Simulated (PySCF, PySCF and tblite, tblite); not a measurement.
**C₄H₈S₂: a path driven as rotation about a bond, and NMR exchange**

Aim: the barrier and rate of rotation about a bond in C₄H₈S₂ (`C/C=C\SSC`), and what it does to NMR lines.

Computed with tblite 0.8.0 (tight binding) and PySCF 2.14.0 (DFT, with response routines of our own); each step states its level. Atoms count from 0 throughout.

### 1 The molecule as given

14 atoms, charge 0, multiplicity 1; geometry from: force field or distance geometry start.

Bonds of the start (Å): C0–C1 1.51, C0–H6 1.09, C0–H7 1.09, C0–H8 1.09, C1–C2 1.32, C1–H9 1.10, C2–H10 1.09, C2–S3 1.74, C5–H11 1.09, C5–H12 1.09, C5–H13 1.10, S3–S4 2.05, S4–C5 1.80.

### 2 GFN2-xTB relaxation, start minimum

Job settings and geometry (Å):

```
{"job": {"xc": "GFN2-xTB", "basis": "xTB", "kind": "relax"}, "charge": 0, "multiplicity": 1}
C      2.505400    -0.790900    -0.108000
C      1.679600     0.352500     0.420000
C      0.519200     0.816900    -0.011500
S     -0.346100     0.193400    -1.386000
S     -2.168300     1.098400    -1.100600
C     -3.003800    -0.060100     0.002700
H      2.635000    -1.538900     0.670700
H      3.491300    -0.419300    -0.401000
H      2.051800    -1.284600    -0.970600
H      2.118800     0.843400     1.298800
H      0.072300     1.666200     0.508500
H     -4.007500     0.310700     0.222500
H     -3.096600    -1.041800    -0.452500
H     -2.451700    -0.146200     0.947800
```

On the command line:

```
> OMP_NUM_THREADS=1 python ens_run.py task.json out
```

One launch serves the whole session.

Standard output:

```text
step      E/eV     max force
  0    -520.11190    0.876
  1    -520.14624    0.644
  2    -520.15668    0.394
  3    -520.16168    0.220
  4    -520.16711    0.239
  5    -520.17086    0.188
  6    -520.17261    0.121
  7    -520.17398    0.106
  8    -520.17522    0.144
  9    -520.17672    0.154
 10    -520.17817    0.123
 11    -520.17943    0.120
 12    -520.18057    0.121
 13    -520.18188    0.103
 14    -520.18321    0.111
 15    -520.18415    0.078
 16    -520.18468    0.067
 17    -520.18506    0.055
 18    -520.18547    0.064
 19    -520.18592    0.074
 20    -520.18631    0.071
 21    -520.18659    0.055
 22    -520.18680    0.037
 23    -520.18699    0.040
 24    -520.18716    0.034
 25    -520.18729    0.030
 26    -520.18738    0.023
 27    -520.18746    0.020
 28    -520.18753    0.018
 29    -520.18759    0.018
 30    -520.18762    0.013
 31    -520.18764    0.011
 32    -520.18765    0.009
 33    -520.18767    0.010
 34    -520.18768    0.011
 35    -520.18770    0.010
 36    -520.18771    0.010
 37    -520.18773    0.010
 38    -520.18775    0.015
 39    -520.18778    0.016
 40    -520.18781    0.016
 41    -520.18785    0.020
 42    -520.18791    0.025
 43    -520.18801    0.029
 44    -520.18815    0.032
 45    -520.18832    0.032
 46    -520.18842    0.024
 47    -520.18849    0.021
 48    -520.18855    0.021
 49    -520.18859    0.020
 50    -520.18864    0.017
 51    -520.18868    0.017
 52    -520.18872    0.016
 53    -520.18876    0.014
 54    -520.18879    0.011
 55    -520.18881    0.012
 56    -520.18883    0.011
 57    -520.18885    0.011
 58    -520.18887    0.007
 59    -520.18887    0.006
 60    -520.18887    0.006
 61    -520.18888    0.007
 62    -520.18888    0.009
 63    -520.18889    0.007
 64    -520.18889    0.004
 65    -520.18889    0.006
 66    -520.18889    0.007
 67    -520.18890    0.006
 68    -520.18890    0.003
 69    -520.18890    0.003
```

Gain 0.077 eV; displacement 0.10 Å root mean square.

### 3 Relaxed scan, rotation

Job settings and geometry (Å):

```
{"job": {"xc": "GFN2-xTB", "basis": "xTB", "coordinate": [["t", [2, 3, 4, 5], 1.0]], "kind": "drive"}, "charge": 0, "multiplicity": 1}
C      2.474614    -0.778582    -0.115945
C      1.740460     0.370675     0.483147
C      0.571961     0.829370     0.065369
S     -0.327650     0.144599    -1.304023
S     -2.128127     1.067499    -1.105875
C     -3.022510    -0.085383    -0.009337
H      2.711889    -1.515987     0.650226
H      3.414178    -0.437918    -0.550560
H      1.879016    -1.248599    -0.895074
H      2.218836     0.862143     1.320438
H      0.073146     1.671500     0.517680
H     -4.017169     0.327795     0.118083
H     -3.075780    -1.061051    -0.481433
H     -2.513543    -0.146532     0.947948
```

Standard output:

```text
point  coordinate     E/eV
  0    -74.600     -520.17248
  1    -59.900     -520.11817
  2    -45.200     -520.03376
  3    -30.200     -519.92402
  4    -14.800     -519.85927
  5      0.600     -519.82316
  6     16.000     -519.83474
  7     31.400     -519.89251
  8     46.400     -519.97072
  9     61.300     -520.04665
 10     76.000     -520.09524
 11     90.700     -520.11010
```

The highest point is number 5, 8.1 kcal/mol above the first.

### 4 Nudged elastic band, leg 1

Changed since step 3:

```diff
@@ -1,2 +1,2 @@
-{"job": {"xc": "GFN2-xTB", "basis": "xTB", "coordinate": [["t", [2, 3, 4, 5], 1.0]], "kind": "drive"}, "charge": 0, "multiplicity": 1}
+{"job": {"xc": "GFN2-xTB", "basis": "xTB", "kind": "neb"}, "charge": 0, "multiplicity": 1}
 C      2.474614    -0.778582    -0.115945
```

Standard output:

```text
image   E - E0 / eV
  0       0.0000
  1       0.0443
  2       0.1691
  3       0.3691
  4       0.1554
  5       0.0772
  6       0.0556
```

The highest point is number 3, 8.5 kcal/mol above the first.

### 5 Saddle search, leg 1

Job settings and geometry (Å):

```
{"job": {"xc": "GFN2-xTB", "basis": "xTB", "kind": "saddle"}, "charge": 0, "multiplicity": 1}
C      2.235525    -0.798987    -0.217823
C      1.382252     0.118123     0.581176
C      0.350465     0.813494     0.121013
S     -0.102988     0.852665    -1.585724
S     -2.104167     0.187863    -1.604352
C     -2.557361     0.076705     0.149266
H      2.386969    -1.733173     0.321065
H      3.214071    -0.349337    -0.384697
H      1.781036    -1.000513    -1.184783
H      1.641296     0.224040     1.627788
H     -0.221594     1.474202     0.754084
H     -3.579487    -0.287996     0.147096
H     -1.907220    -0.631523     0.656439
H     -2.518799     1.054437     0.619452
```

Standard output:

```text
step      E/eV     max force
  0    -519.81979   0.0269
  1    -519.82517   0.0577
  2    -519.82248   0.0264
  3    -519.82521   0.0254
  4    -519.82706   0.0326
  5    -519.82780   0.0559
  6    -519.82847   0.0433
  7    -519.82838   0.0492
  8    -519.82864   0.0282
  9    -519.82865   0.0295
 10    -519.82867   0.0064
 11    -519.82869   0.0010
lowest wavenumbers (cm-1): -104.5 33.2 127.0 174.7 212.8 216.8
```

Point group C1; 1 imaginary mode, 104i cm⁻¹, carried by S4, C5, S3. It was not shown to link both ends.

### 6 Saddle search, leg 1

Job settings and geometry (Å):

```
{"job": {"xc": "GFN2-xTB", "basis": "xTB", "kind": "saddle"}, "charge": 0, "multiplicity": 1}
C      2.224061    -0.816067    -0.202287
C      1.376702     0.117871     0.583697
C      0.358507     0.821942     0.104758
S     -0.088073     0.819353    -1.603024
S     -2.129272     0.288277    -1.605180
C     -2.548946     0.081804     0.147655
H      2.369540    -1.745415     0.345592
H      3.205630    -0.373971    -0.371391
H      1.768613    -1.025449    -1.167355
H      1.631421     0.235067     1.629981
H     -0.208804     1.504303     0.719004
H     -3.551537    -0.333938     0.144036
H     -1.858460    -0.614205     0.616273
H     -2.549383     1.040429     0.658242
```

Standard output:

```text
step      E/eV     max force
  0    -519.82316   0.0561
  1    -519.82515   0.0613
  2    -519.82683   0.0532
  3    -519.82776   0.0721
  4    -519.82793   0.1025
  5    -519.82658   0.2426
  6    -519.82859   0.0394
  7    -519.82868   0.0088
  8    -519.82869   0.0000
lowest wavenumbers (cm-1): -104.5 33.0 126.8 174.6 212.8 216.7
```

Point group C1; 1 imaginary mode, 104i cm⁻¹, carried by S4, C5, S3. It was not shown to link both ends.

### 7 DFT refinement, start: PBE0-D3(BJ)/def2-SVP

Job settings and geometry (Å):

```
{"job": {"xc": "PBE0", "basis": "def2-SVP", "kind": "refine"}, "charge": 0, "multiplicity": 1}
C      2.474614    -0.778582    -0.115945
C      1.740460     0.370675     0.483147
C      0.571961     0.829370     0.065369
S     -0.327650     0.144599    -1.304023
S     -2.128127     1.067499    -1.105875
C     -3.022510    -0.085383    -0.009337
H      2.711889    -1.515987     0.650226
H      3.414178    -0.437918    -0.550560
H      1.879016    -1.248599    -0.895074
H      2.218836     0.862143     1.320438
H      0.073146     1.671500     0.517680
H     -4.017169     0.327795     0.118083
H     -3.075780    -1.061051    -0.481433
H     -2.513543    -0.146532     0.947948
```

Standard output:

```text
step      E/eV     max force
  0    -25926.45634   0.7915
  1    -25926.50855   0.3244
  2    -25926.51631   0.2017
  3    -25926.51797   0.1837
  4    -25926.52208   0.1695
  5    -25926.52614   0.1627
  6    -25926.52898   0.1805
  7    -25926.51630   0.5311
  8    -25926.53216   0.0824
  9    -25926.53421   0.0485
 10    -25926.53603   0.0609
 11    -25926.53751   0.0784
 12    -25926.53853   0.0673
 13    -25926.53927   0.0323
 14    -25926.53948   0.0433
 15    -25926.53951   0.0408
 16    -25926.53957   0.0341
 17    -25926.53961   0.0222
 18    -25926.53962   0.0060
```

It took 3.2 min on 1 thread of Arm Neoverse V1, shared host; peak memory 0.62 GiB.

The energy fell by 0.083 eV, and the atoms moved 0.44 Å (root mean square).

### 8 Shieldings, start: B3LYP/pcSseg-1

Changed since step 7:

```diff
@@ -1,2 +1,2 @@
-{"job": {"xc": "PBE0", "basis": "def2-SVP", "kind": "refine"}, "charge": 0, "multiplicity": 1}
+{"job": {"kind": "nmr", "xc": "B3LYP", "basis": "pcSseg-1", "pop": false}, "charge": 0, "multiplicity": 1}
 C      2.474614    -0.778582    -0.115945
```

Standard output:

```text
coarse grid: 12552 points
cycle   1  E = -953.5078972860  dE =  5.611e-01  |g| = 3.834e-01  |ddm| = 3.503e+00
cycle   2  E = -953.4932046778  dE =  1.469e-02  |g| = 4.498e-01  |ddm| = 6.977e-01
cycle   3  E = -953.5454309055  dE = -5.223e-02  |g| = 8.366e-02  |ddm| = 4.437e-01
cycle   4  E = -953.5471975931  dE = -1.767e-03  |g| = 3.280e-02  |ddm| = 1.250e-01
cycle   5  E = -953.5474366736  dE = -2.391e-04  |g| = 1.116e-02  |ddm| = 3.574e-02
cycle   6  E = -953.5474677186  dE = -3.105e-05  |g| = 2.896e-03  |ddm| = 1.602e-02
cycle   7  E = -953.5474697135  dE = -1.995e-06  |g| = 6.110e-04  |ddm| = 3.257e-03
final grid: 111304 points
cycle   8  E = -953.5931454550  dE = -2.429e-05  |g| = 5.578e-03  |ddm| = 2.067e-02
cycle   9  E = -953.5931415435  dE =  3.912e-06  |g| = 6.757e-03  |ddm| = 9.259e-03
cycle  10  E = -953.5931530741  dE = -1.153e-05  |g| = 8.000e-04  |ddm| = 5.606e-03
cycle  11  E = -953.5931532479  dE = -1.738e-07  |g| = 2.080e-04  |ddm| = 1.214e-03
cycle  12  E = -953.5931532566  dE = -8.688e-09  |g| = 9.888e-05  |ddm| = 2.621e-04
cycle  13  E = -953.5931532590  dE = -2.355e-09  |g| = 2.185e-05  |ddm| = 1.030e-04
cycle  14  E = -953.5931532591  dE = -1.160e-10  |g| = 5.000e-06  |ddm| = 2.013e-05
converged SCF energy = -953.5931532591

GIAO shielding tensors (ppm)
atom      isotropic    diamagn.    paramagn.     s11        s22        s33       span
  0 C      163.243     247.711     -84.468    148.562    163.597    177.571     29.009
  1 C       52.181     254.661    -202.480    -57.397     59.508    154.432    211.829
  2 C       33.745     260.225    -226.479    -50.215     71.120     80.331    130.546
  3 S      376.515    1057.243    -680.729    290.919    318.733    519.892    228.974
  4 S      429.304    1056.779    -627.475    277.192    319.367    691.353    414.161
  5 C      151.673     250.206     -98.533    121.051    152.418    181.550     60.499
  6 H       30.057      28.806       1.250     26.409     27.460     36.301      9.891
  7 H       30.020      27.282       2.738     26.282     27.379     36.398     10.117
  8 H       29.854      31.453      -1.598     24.525     31.965     33.073      8.548
  9 H       26.142      31.521      -5.379     23.743     25.468     29.215      5.472
 10 H       26.099      33.030      -6.931     23.402     25.047     29.849      6.447
 11 H       30.022      28.451       1.572     25.156     26.580     38.332     13.176
 12 H       29.456      30.035      -0.579     25.150     27.600     35.619     10.469
 13 H       29.362      31.667      -2.304     24.568     28.589     34.929     10.360
```

Run time: 15 s. Hardware: 1 thread of Arm Neoverse V1, shared host; peak memory 0.75 GiB.

In short: HOMO -6.17 eV, LUMO -0.64 eV; dipole 1.90 D.

### 9 Shieldings, saddle of leg 1: B3LYP/pcSseg-1

Job settings and geometry (Å):

```
{"job": {"kind": "nmr", "xc": "B3LYP", "basis": "pcSseg-1", "pop": false}, "charge": 0, "multiplicity": 1}
C      2.387328    -0.760262    -0.230738
C      1.433938     0.036249     0.586095
C      0.332224     0.621978     0.130815
S     -0.119651     0.614351    -1.570992
S     -2.196469     0.258500    -1.591374
C     -2.690574     0.197800     0.153924
H      2.672110    -1.668491     0.298041
H      3.294261    -0.184575    -0.416021
H      1.944797    -1.015647    -1.190979
H      1.680370     0.157471     1.633360
H     -0.303451     1.214636     0.768696
H     -3.717660    -0.152869     0.134204
H     -2.066871    -0.507413     0.696433
H     -2.650351     1.188274     0.598537
```

Standard output:

```text
coarse grid: 12552 points
cycle   1  E = -953.4957401339  dE =  5.293e-01  |g| = 3.686e-01  |ddm| = 3.466e+00
cycle   2  E = -953.4873259990  dE =  8.414e-03  |g| = 4.124e-01  |ddm| = 6.687e-01
cycle   3  E = -953.5302866321  dE = -4.296e-02  |g| = 8.925e-02  |ddm| = 4.190e-01
cycle   4  E = -953.5324555328  dE = -2.169e-03  |g| = 3.067e-02  |ddm| = 1.446e-01
cycle   5  E = -953.5326625413  dE = -2.070e-04  |g| = 1.057e-02  |ddm| = 3.122e-02
cycle   6  E = -953.5326898552  dE = -2.731e-05  |g| = 3.288e-03  |ddm| = 1.593e-02
cycle   7  E = -953.5326924233  dE = -2.568e-06  |g| = 7.974e-04  |ddm| = 3.782e-03
final grid: 111304 points
cycle   8  E = -953.5785334026  dE = -3.614e-05  |g| = 5.861e-03  |ddm| = 2.600e-02
cycle   9  E = -953.5785289782  dE =  4.424e-06  |g| = 7.118e-03  |ddm| = 9.703e-03
cycle  10  E = -953.5785416812  dE = -1.270e-05  |g| = 1.119e-03  |ddm| = 6.389e-03
cycle  11  E = -953.5785420367  dE = -3.555e-07  |g| = 2.461e-04  |ddm| = 1.648e-03
cycle  12  E = -953.5785420493  dE = -1.260e-08  |g| = 1.063e-04  |ddm| = 3.116e-04
cycle  13  E = -953.5785420520  dE = -2.701e-09  |g| = 3.329e-05  |ddm| = 1.367e-04
cycle  14  E = -953.5785420522  dE = -2.690e-10  |g| = 4.758e-06  |ddm| = 2.836e-05
converged SCF energy = -953.5785420522

GIAO shielding tensors (ppm)
atom      isotropic    diamagn.    paramagn.     s11        s22        s33       span
  0 C      163.660     246.891     -83.231    146.348    163.028    181.604     35.256
  1 C       40.292     255.477    -215.185    -75.440     42.123    154.193    229.634
  2 C       52.603     259.916    -207.313    -49.390     71.442    135.755    185.145
  3 S      460.012    1056.071    -596.059    266.426    511.675    601.936    335.510
  4 S      449.582    1055.260    -605.678    283.808    346.960    717.979    434.171
  5 C      161.177     249.746     -88.570    151.245    157.774    174.512     23.267
  6 H       30.026      28.359       1.667     26.103     27.444     36.531     10.428
  7 H       30.125      27.322       2.803     26.161     27.404     36.810     10.649
  8 H       28.950      30.404      -1.454     23.987     30.386     32.479      8.492
  9 H       25.578      32.435      -6.857     23.429     24.452     28.853      5.424
 10 H       25.865      34.374      -8.509     22.159     25.483     29.954      7.794
 11 H       29.711      27.921       1.790     24.943     26.547     37.643     12.700
 12 H       29.378      31.864      -2.487     24.280     28.733     35.121     10.841
 13 H       29.229      30.287      -1.058     24.560     26.624     36.501     11.941
```

Wall time 21 s (1 thread of Arm Neoverse V1, shared host); peak memory 0.75 GiB.

In short: HOMO -5.44 eV, LUMO -1.15 eV; dipole 2.71 D.

Orbitals, density, ELF and potential are computed afterwards from the orbital file.

Frontier orbitals at B3LYP/pcSseg-1, with the share of their density that lies nearest to each atom:

| orbital | energy (eV) | lies on |
| --- | --- | --- |
| HOMO | -5.44 | S3, S4 about 40 % each; C1 7 % |
| LUMO | -1.15 | S3, S4 about 33 % each; C1 13 %; C2 7 % |

ELF in a plane through or near 4 of the atoms.

Ten even steps from '0' (0.00) to '9' (1.00):
```
0000000000000000000000000000
0000000000000000000000000000
0000000000000000000000000000
0000000001200000000000000000
0000000018860000000000000000
0000000049981047200341000000
0000000028971199602998100000
0000000016754499705999400000
0000156315478299506999300000
0000699956586655104996100000
0001899974345573002431000000
0000799972003875335630000000
0000388633015413764773000000
0000011112038453862387200000
0000000010049956552697300000
0000000000048873147886200000
0000000000025630014653100000
0000000000001200001220000000
0000000000000000000000000000
0000000000000000000000000000
```
The map spans 12.5 Å across and 8.6 Å up, centred on the molecule. Atoms in the plane (x, y in Å): C2 (-0.2, 0.3), S3 (0.2, -1.4), H7 (-3.3, -0.3), H13 (2.8, 0.7).

On the surface of density 0.002 e/bohr³ the electrostatic potential runs from -1.01 V near S4 to 1.06 V near H10.

### 10 Shieldings, end: B3LYP/pcSseg-1

Job settings and geometry (Å):

```
{"job": {"kind": "nmr", "xc": "B3LYP", "basis": "pcSseg-1", "pop": false}, "charge": 0, "multiplicity": 1}
C      1.917839    -0.853408    -0.389687
C      1.629776     0.217405     0.602462
C      0.756670     1.202041     0.456292
S     -0.281263     1.452582    -0.969027
S     -1.247542    -0.327569    -1.201008
C     -2.674089    -0.122304    -0.083810
H      1.384257    -1.767471    -0.126546
H      2.982719    -1.077276    -0.395513
H      1.607144    -0.556664    -1.388899
H      2.180035     0.162712     1.533929
H      0.608864     1.964452     1.204412
H     -3.289030    -1.006708    -0.210179
H     -2.323413    -0.051448     0.941440
H     -3.228260     0.767111    -0.365936
```

Standard output:

```text
coarse grid: 12552 points
cycle   1  E = -953.5074486576  dE =  5.564e-01  |g| = 3.718e-01  |ddm| = 3.469e+00
cycle   2  E = -953.4988209340  dE =  8.628e-03  |g| = 4.159e-01  |ddm| = 6.749e-01
cycle   3  E = -953.5433748174  dE = -4.455e-02  |g| = 7.382e-02  |ddm| = 4.017e-01
cycle   4  E = -953.5446765173  dE = -1.302e-03  |g| = 3.352e-02  |ddm| = 1.219e-01
cycle   5  E = -953.5449366832  dE = -2.602e-04  |g| = 1.074e-02  |ddm| = 3.632e-02
cycle   6  E = -953.5449647786  dE = -2.810e-05  |g| = 3.096e-03  |ddm| = 1.633e-02
cycle   7  E = -953.5449671237  dE = -2.345e-06  |g| = 6.413e-04  |ddm| = 4.094e-03
final grid: 111304 points
cycle   8  E = -953.5896924326  dE = -2.609e-05  |g| = 5.625e-03  |ddm| = 1.955e-02
cycle   9  E = -953.5896881497  dE =  4.283e-06  |g| = 6.881e-03  |ddm| = 9.632e-03
cycle  10  E = -953.5897002590  dE = -1.211e-05  |g| = 7.158e-04  |ddm| = 6.104e-03
cycle  11  E = -953.5897003926  dE = -1.336e-07  |g| = 2.294e-04  |ddm| = 1.139e-03
cycle  12  E = -953.5897004039  dE = -1.129e-08  |g| = 9.526e-05  |ddm| = 2.670e-04
cycle  13  E = -953.5897004061  dE = -2.224e-09  |g| = 2.504e-05  |ddm| = 1.277e-04
cycle  14  E = -953.5897004063  dE = -1.569e-10  |g| = 4.354e-06  |ddm| = 2.571e-05
converged SCF energy = -953.5897004063

GIAO shielding tensors (ppm)
atom      isotropic    diamagn.    paramagn.     s11        s22        s33       span
  0 C      160.940     247.455     -86.514    147.085    159.966    175.771     28.686
  1 C       34.948     254.146    -219.198    -87.714     38.948    153.610    241.324
  2 C       47.122     258.918    -211.797    -52.456     65.388    128.434    180.890
  3 S      412.169    1057.199    -645.030    259.755    382.169    594.582    334.827
  4 S      414.917    1057.871    -642.954    259.253    285.938    699.561    440.309
  5 C      152.157     250.504     -98.346    120.858    153.833    181.781     60.923
  6 H       29.622      30.193      -0.571     25.443     28.781     34.641      9.198
  7 H       30.041      27.410       2.631     25.828     27.634     36.659     10.831
  8 H       29.408      30.711      -1.303     25.226     31.023     31.976      6.750
  9 H       25.372      30.553      -5.182     23.268     24.803     28.043      4.775
 10 H       25.333      31.892      -6.559     21.907     25.363     28.729      6.822
 11 H       30.046      29.532       0.514     25.026     26.636     38.477     13.451
 12 H       29.279      31.755      -2.477     24.224     28.620     34.992     10.768
 13 H       29.425      29.656      -0.231     25.043     27.502     35.730     10.687
```

Wall time 15 s (1 thread of Arm Neoverse V1, shared host); peak memory 0.75 GiB.

This run: HOMO -6.44 eV, LUMO -1.05 eV; dipole 2.02 D.

[end of part 1 of 2]
